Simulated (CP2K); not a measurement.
**BPNH7 (SMILES [NH3+][BH2-]P) at GFN2-xTB**

What is the vertical ionisation energy of BPNH7 at GFN2-xTB? 

The calculation is run with CP2K 2026.2.

1 further run of the same task is left out (set aside as unsound or not needed).

### 1 The structure to begin with

The species is BPNH7 (10 atoms), meant as a singlet with charge 0. As SMILES, `[NH3+][BH2-]P`. The shape is that of a GFN2-xTB optimisation. This is one conformer, not always the lowest.

Bond lengths: N1–B2 1.644 Å, B2–P3 1.978 Å, N1–H4 1.015 Å, N1–H5 1.016 Å, N1–H6 1.016 Å, B2–H7 1.186 Å, B2–H8 1.188 Å, P3–H9 1.379 Å, P3–H10 1.387 Å. Some angles: N1–B2–P3 103.7°, N1–B2–H7 107.1°, N1–B2–H8 106.6°, P3–B2–H7 113.7°, P3–B2–H8 110.2°, B2–N1–H4 110.6°, B2–N1–H5 107.9°, B2–N1–H6 108.8°, B2–P3–H9 96.6°, B2–P3–H10 98.2°.

### 2 Energy and forces at GFN2-xTB

molecule.xyz

```xyz
10

N     -1.205340     0.288570    -0.473840
B      0.259850    -0.450100    -0.378530
P      1.285310     0.698220     0.863380
H     -1.805880    -0.193830    -1.135170
H     -1.052860     1.247910    -0.772380
H     -1.631090     0.289680     0.448410
H      0.071350    -1.547370     0.031540
H      0.734410    -0.404510    -1.466870
H      2.453360    -0.033660     0.829700
H      0.890880     0.105090     2.053750
```

mol.inp

```
&GLOBAL
 PROJECT_NAME mol
 RUN_TYPE ENERGY_FORCE
 PRINT_LEVEL MEDIUM
&END GLOBAL

&FORCE_EVAL
 METHOD Quickstep
 &DFT
  CHARGE 0
  MULTIPLICITY 1
  &QS
   METHOD XTB
   EPS_DEFAULT 1.0E-10
   &XTB
    GFN_TYPE TBLITE
    &TBLITE
     METHOD GFN2
    &END TBLITE
    CHECK_ATOMIC_CHARGES F
   &END XTB
  &END QS
  &POISSON
   PERIODIC NONE
   POISSON_SOLVER ANALYTIC
  &END POISSON
  &SCF
   SCF_GUESS ATOMIC
   EPS_SCF 1.0E-06
   MAX_SCF 150
   ADDED_MOS 2
   &DIAGONALIZATION
    ALGORITHM STANDARD
   &END DIAGONALIZATION
   &MIXING
    METHOD DIRECT_P_MIXING
    ALPHA 0.4
   &END MIXING
   &SMEAR ON
    METHOD FERMI_DIRAC
    ELECTRONIC_TEMPERATURE [K] 300
   &END SMEAR
  &END SCF
  &PRINT
   &MOMENTS
    PERIODIC F
    REFERENCE COM
    MAX_MOMENT 1
   &END MOMENTS
   &MO ON
    ENERGIES T
    OCCUPATION_NUMBERS T
    NDIGITS 6
    &EACH
     QS_SCF 0
    &END EACH
    ADD_LAST NUMERIC
   &END MO
   &HIRSHFELD OFF
   &END HIRSHFELD
  &END PRINT
 &END DFT
 &SUBSYS
  &CELL
   ABC [angstrom] 16.3 14.8 15.5
   PERIODIC NONE
  &END CELL
  &TOPOLOGY
   COORD_FILE_NAME molecule.xyz
   COORD_FILE_FORMAT XYZ
   &CENTER_COORDINATES
   &END CENTER_COORDINATES
  &END TOPOLOGY
 &END SUBSYS
 &PRINT
  &FORCES ON
  &END FORCES
 &END PRINT
&END FORCE_EVAL
```

On the command line:

```sh
OMP_NUM_THREADS=1 cp2k.psmp mol.inp > mol.out
```

What it wrote:

```text
CP2K| version string:                                       CP2K version 2026.2
[...]
 GLOBAL| Method name                                                        CP2K
[...]
 GLOBAL| Run type                                                   ENERGY_FORCE
[...]
                             - Atoms:                                         10
[...]
                             - Spherical basis functions:                     24
[...]
 Number of electrons:                                                         20
[...]
  *** SCF run converged in    13 steps ***
[...]
  Fermi energy:                                                -0.18964614080931
[...]
 TB_DIPOLE| Moment [Debye]         -5.33057227       0.77573047      -1.58060783
 TB_DIPOLE| Derivative [a.u.]       0.00000000       0.00000000       0.00000000
[...]
 ENERGY| Total FORCE_EVAL ( QS ) energy [hartree]            -10.225235752865315
 FORCES| Atomic forces [hartree/bohr]
 FORCES|   Atom     x               y               z               |f|
 FORCES|      1 -5.91589075E-05  9.18046142E-05  1.71645021E-06   1.09228246E-04
 FORCES|      2 -3.47959976E-05 -1.00528446E-05  3.09769745E-05   4.76591448E-05
 FORCES|      3 -5.35736573E-05 -2.97245884E-05  4.12380555E-05   7.38529968E-05
 FORCES|      4 -2.66634449E-05 -3.06219833E-06 -5.20800374E-06   2.73393426E-05
 FORCES|      5  2.92163689E-05 -3.42747815E-05 -4.81447996E-05   6.59263117E-05
 FORCES|      6 -8.69501809E-06 -2.77425561E-05 -1.88871828E-05   3.46695606E-05
 FORCES|      7  3.22162998E-05  4.32026444E-05  3.62486796E-06   5.40138698E-05
 FORCES|      8  2.98974416E-05 -2.06231480E-05  1.24361640E-05   3.83904860E-05
 FORCES|      9  1.35350627E-05  1.99961706E-05 -1.02931703E-05   2.62486974E-05
 FORCES|     10  7.80218526E-05 -2.95233124E-05 -7.45935570E-06   8.37536713E-05
 FORCES| Sum     8.50014503E-17  2.27455451E-16  1.80350255E-17
 FORCES| Total atomic force                                       2.43488174E-16
[...]
```

It took 0.92 s on 1 thread of Intel Xeon 6975P-C (Granite Rapids), shared host; peak memory 0.19 GiB.

### 3 The doublet cation

molecule.xyz is that of step 2.

mol.inp

```
&GLOBAL
    PROJECT mol
    RUN_TYPE ENERGY_FORCE
    PRINT_LEVEL MEDIUM
&END GLOBAL

&FORCE_EVAL
    METHOD Quickstep
    &DFT
        CHARGE 1
        MULTIPLICITY 2
        UKS T
        &QS
            METHOD XTB
            EPS_DEFAULT 1.0E-10
            &XTB
                GFN_TYPE TBLITE
                &TBLITE
                    METHOD GFN2
                &END TBLITE
                CHECK_ATOMIC_CHARGES F
            &END XTB
        &END QS
        &POISSON
            PERIODIC NONE
            POISSON_SOLVER ANALYTIC
        &END POISSON
        &SCF
            SCF_GUESS ATOMIC
            EPS_SCF 1.0E-06
            MAX_SCF 150
            ADDED_MOS 2
            &DIAGONALIZATION
                ALGORITHM STANDARD
            &END DIAGONALIZATION
            &MIXING
                METHOD DIRECT_P_MIXING
                ALPHA 0.4
            &END MIXING
        &END SCF
        &PRINT
            &MOMENTS
                PERIODIC F
                REFERENCE COM
                MAX_MOMENT 1
            &END MOMENTS
            &MO ON
                ENERGIES T
                OCCUPATION_NUMBERS T
                NDIGITS 6
                &EACH
                    QS_SCF 0
                &END EACH
                ADD_LAST NUMERIC
            &END MO
            &HIRSHFELD OFF
            &END HIRSHFELD
        &END PRINT
    &END DFT
    # atoms, cell and kinds
    &SUBSYS
        &CELL
            ABC 16.3 14.8 15.5
            PERIODIC NONE
        &END CELL
        &TOPOLOGY
            COORD_FILE_NAME molecule.xyz
            COORD_FILE_FORMAT XYZ
            &CENTER_COORDINATES
            &END CENTER_COORDINATES
        &END TOPOLOGY
    &END SUBSYS
    # extra output
    &PRINT
        &FORCES ON
        &END FORCES
    &END PRINT
&END FORCE_EVAL
```

On the command line:

```sh
OMP_NUM_THREADS=1 cp2k.psmp mol.inp > mol.out
```

What it wrote:

```text
CP2K| version string:                                       CP2K version 2026.2
[...]
 GLOBAL| Method name                                                        CP2K
[...]
 GLOBAL| Run type                                                   ENERGY_FORCE
[...]
                             - Atoms:                                         10
[...]
                             - Spherical basis functions:                     24
[...]
 Number of electrons:                                                         10
[...]
  *** SCF run converged in    15 steps ***
[...]
  Fermi energy:                                                -0.56315555858065
[...]
 TB_DIPOLE| Moment [Debye]         -2.98252070       0.43897166      -0.35278183
 TB_DIPOLE| Derivative [a.u.]       0.00000000       0.00000000       0.00000000
[...]
 ENERGY| Total FORCE_EVAL ( QS ) energy [hartree]             -9.782183693893142
 FORCES| Atomic forces [hartree/bohr]
 FORCES|   Atom     x               y               z               |f|
 FORCES|      1  1.64516419E-02 -5.98660767E-03  4.13336796E-03   1.79883497E-02
 FORCES|      2 -2.28819532E-02  9.50359489E-03 -2.41380940E-02   3.45911792E-02
 FORCES|      3 -9.30692598E-04 -2.64688269E-02  1.05020286E-03   2.65059976E-02
 FORCES|      4 -2.89066319E-03 -6.41376874E-04 -2.09756860E-03   3.62864879E-03
 FORCES|      5 -3.71885845E-03  2.61033040E-03 -3.48570763E-03   5.72659503E-03
 FORCES|      6 -5.57159834E-03  7.14568144E-05  7.97627212E-04   5.62885630E-03
 FORCES|      7  7.90971079E-03  6.97213525E-03  8.17585852E-03   1.33423708E-02
 FORCES|      8  9.05324532E-04  4.94187816E-04  5.25906199E-03   5.35925061E-03
 FORCES|      9  1.09619347E-02  5.70033902E-03  8.79020613E-04   1.23867088E-02
 FORCES|     10 -2.34846219E-04  7.74476721E-03  9.42623105E-03   1.22020655E-02
 FORCES| Sum     1.30104261E-17  2.42861287E-17  2.77555756E-17
 FORCES| Total atomic force                                       3.91083010E-17
[...]
```

It took 0.96 s on 1 thread of Intel Xeon 6975P-C (Granite Rapids), shared host; peak memory 0.19 GiB.

### 4 Summary of results

Level: GFN2-xTB.

```
                                                quantity         value
                             singlet BPNH7: total energy  -10.22524 Eh
singlet BPNH7: dipole moment (from atomic charges alone)        5.61 D
                              singlet BPNH7: HOMO energy      -9.09 eV
                              singlet BPNH7: LUMO energy      -4.26 eV
                            singlet BPNH7: HOMO–LUMO gap       4.83 eV
                 singlet BPNH7: largest force on an atom    0.006 eV/Å
                            doublet cation: total energy   -9.78218 Eh
      doublet cation: HOMO energy (highest over α and β)     -15.58 eV
       doublet cation: LUMO energy (lowest over α and β)     -15.07 eV
                doublet cation: largest force on an atom    1.779 eV/Å
      vertical ionisation energy (to the doublet cation)     12.056 eV
```

What this shows: The vertical ionisation energy comes to 12.06 eV (278 kcal/mol). xTB total energies overstate such differences by several eV unless an empirical shift is taken off; none is applied here. The dipole (singlet BPNH7) comes from point charges on the atoms alone, without atomic dipoles, so it is partial.
